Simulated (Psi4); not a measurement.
# CHFO (formyl fluoride): MP2/def2-TZVPP

What is the vertical singlet–triplet gap of CHFO (formyl fluoride) at MP2/def2-TZVPP? 

Program for the calculation: Psi4 1.11.

2 further runs of the same task are left out: 2 set aside as unsound or not needed.

## 1. The molecule

CHFO has 4 atoms, charge 0, and is taken as a singlet. As SMILES, `O=CF`. The coordinates come from a PBE0-D4/def2-TZVP relaxation.

Bond lengths: O1–C2 1.174 Å, C2–F3 1.336 Å, C2–H4 1.097 Å. Angles: O1–C2–F3 122.9°, O1–C2–H4 127.8°, F3–C2–H4 109.3°.

## 2. The energy at MP2/def2-TZVPP

input.dat

```
memory 1600 mb

molecule {
  0 1
  O     -0.889340     0.201180     0.827740
  C     -0.046400     0.067520     0.021620
  F      0.585200    -1.091810    -0.181820
  H      0.350540     0.823120    -0.667550
  units angstrom
  symmetry c1
  no_reorient
  no_com
}

set basis def2-TZVPP
set puream true
set e_convergence 1e-09
set d_convergence 1e-08
set scf_type pk
set num_frozen_docc 3
set mp2_type conv

energy('mp2')
print_variables()
```

Launch:

```console
$ psi4 -i input.dat -o output.dat -n 1
```

output.dat:

```text
[...]
  Running in c1 symmetry.
[...]
  Nuclear repulsion =   67.665503781209750
[...]
  Multiplicity = 1
[...]
  Nalpha       = 12
  Nbeta        = 12
[...]
    Number of basis functions: 107
[...]
   @RHF iter   1:  -212.75593026572147   -6.54887e-01   4.53747e-03 DIIS/ADIIS
[...]
   @RHF iter  12:  -212.84395904692360   -1.36424e-12   2.89936e-09 DIIS
[...]
    Orbital Energies [Eh]
    ---------------------
    Doubly Occupied:
       1A    -26.343930     2A    -20.598431     3A    -11.433355
       4A     -1.673029     5A     -1.450005     6A     -0.913355
       7A     -0.796716     8A     -0.733374     9A     -0.731378
      10A     -0.641103    11A     -0.559395    12A     -0.513090
[...]
  @RHF Final Energy:  -212.84395904692360
   => Energetics <=
    Nuclear Repulsion Energy =             67.6655037812097504
    One-Electron Energy =                -428.2446102035515878
    Two-Electron Energy =                 147.7351473754182507
    Total Energy =                       -212.8439590469236009
[...]
 Multipole Moments:
 ------------------------------------------------------------------------------------
     Multipole            Electronic (a.u.)      Nuclear  (a.u.)        Total (a.u.)
 ------------------------------------------------------------------------------------
 L = 1.  Multiply by 2.5417464519 to convert [e a0] to [Debye]
 Dipole X            :          3.8474205           -3.3557379            0.4916827
 Dipole Y            :         13.6825360          -13.2065589            0.4759771
 Dipole Z            :         -9.0846551            8.4049538           -0.6797013
 Magnitude           :                                                    0.9645206
[...]
	SCS-MP2 Total Energy (a.u.)        :  -213.46251617061827
	SOS-MP2 Total Energy (a.u.)        :  -213.40776905990631
	SCSN-MP2 Total Energy (a.u.)       :  -213.13302379148280
[...]
	SOS-PI-MP2 Total Energy (a.u.)     :  -213.50173739540344
[...]
	MP2 Total Energy (a.u.)            :  -213.47804205654512
[...]
```

It took 14 s on 1 thread of Intel Xeon at 2.70GHz, shared host; peak memory 0.72 GiB.

## 3. The triplet

calc.in

```
memory 1600 MB

molecule molecule1 {
  0 3
  O     -1.68060903     0.38017510     1.56420190
  C     -0.08768329     0.12759431     0.04085588
  F      1.10586773    -2.06322188    -0.34359000
  H      0.66242460     1.55547137    -1.26148667
  units bohr
  symmetry c1
  no_reorient
  no_com
}

set basis def2-TZVPP
set reference uhf
set puream true
set e_convergence 1e-09
set d_convergence 1e-08
set scf_type pk
set num_frozen_docc 3
set mp2_type conv
set maxiter 100

e, wfn = energy('mp2', return_wfn=True)
```

Launch:

```console
$ psi4 -i calc.in -o calc.out -n 1
```

calc.out:

```text
[...]
  Running in c1 symmetry.
[...]
  Nuclear repulsion =   67.665503844173571
[...]
  Multiplicity = 3
[...]
  Nalpha       = 13
  Nbeta        = 11
[...]
    Number of basis functions: 107
[...]
   @UHF iter   1:  -212.56230508405119   -4.61261e-01   3.38661e-03 DIIS/ADIIS
[...]
   @UHF iter  17:  -212.68186157535595   -9.52127e-12   7.39070e-09 DIIS
[...]
   @S^2 Observed:                2.018665490E+00
[...]
    Orbital Energies [Eh]
    ---------------------
    Alpha Occupied:
       1A    -26.322537     2A    -20.695825     3A    -11.340042
       4A     -1.660979     5A     -1.560818     6A     -0.929728
       7A     -0.831170     8A     -0.785171     9A     -0.781090
      10A     -0.685244    11A     -0.668083    12A     -0.601958
      13A     -0.299140
    Alpha Virtual:
      14A      0.178683    15A      0.200732    16A      0.238981
      17A      0.298106    18A      0.358810    19A      0.473365
      20A      0.513319    21A      0.576580    22A      0.606534
      23A      0.623036    24A      0.698512    25A      0.726557
[...]
  @UHF Final Energy:  -212.68186157535595
   => Energetics <=
    Nuclear Repulsion Energy =             67.6655038441735712
    One-Electron Energy =                -428.0273327170231141
    Two-Electron Energy =                 147.6799672974935618
    Total Energy =                       -212.6818615753559527
  UHF NO Occupations:
  HONO-2 :   11  A 1.9960125
  HONO-1 :   12  A 1.0000000
[...]
 Multipole Moments:
 ------------------------------------------------------------------------------------
     Multipole            Electronic (a.u.)      Nuclear  (a.u.)        Total (a.u.)
 ------------------------------------------------------------------------------------
 L = 1.  Multiply by 2.5417464519 to convert [e a0] to [Debye]
 Dipole X            :          3.3131392           -3.3557378           -0.0425986
 Dipole Y            :         13.7024200          -13.2065589            0.4958611
 Dipole Z            :         -8.5491943            8.4049538           -0.1442405
 Magnitude           :                                                    0.5181681
[...]
	SCS-MP2 Total Energy (a.u.)        :  -213.23890078490368
	SOS-MP2 Total Energy (a.u.)        :  -213.18989426090351
	SCSN-MP2 Total Energy (a.u.)       :  -212.94061602207674
[...]
	SOS-PI-MP2 Total Energy (a.u.)     :  -213.27456637516144
[...]
	MP2 Total Energy (a.u.)            :  -213.25224171864602
[...]
```

Run time: 17 s. Hardware: 1 thread of Intel Xeon at 2.70GHz, shared host; peak memory 0.73 GiB.

## 4. What came out

At MP2/def2-TZVPP, 3 core orbitals frozen:

| quantity | value |
| --- | --- |
| singlet: total energy | -213.47804 Eh |
| singlet: HOMO energy (Hartree–Fock orbitals) | -13.96 eV |
| singlet: LUMO energy (Hartree–Fock orbitals) | 3.49 eV |
| singlet: HOMO–LUMO gap (Hartree–Fock orbitals) | 17.46 eV |
| singlet: correlation energy (3 core orbitals frozen) | -634.1 mEh |
| triplet: total energy | -213.25224 Eh |
| triplet: HOMO energy (Hartree–Fock orbitals) (highest over α and β) | -8.14 eV |
| triplet: LUMO energy (Hartree–Fock orbitals) (lowest over α and β) | 0.20 eV |
| triplet: correlation energy (3 core orbitals frozen) | -570.4 mEh |
| triplet: ⟨S²⟩ of the reference determinant | 2.019 |
| vertical energy of the triplet above the singlet | 6.144 eV |

**Reading.** At this shape the triplet lies 6.14 eV (142 kcal/mol) above the singlet.
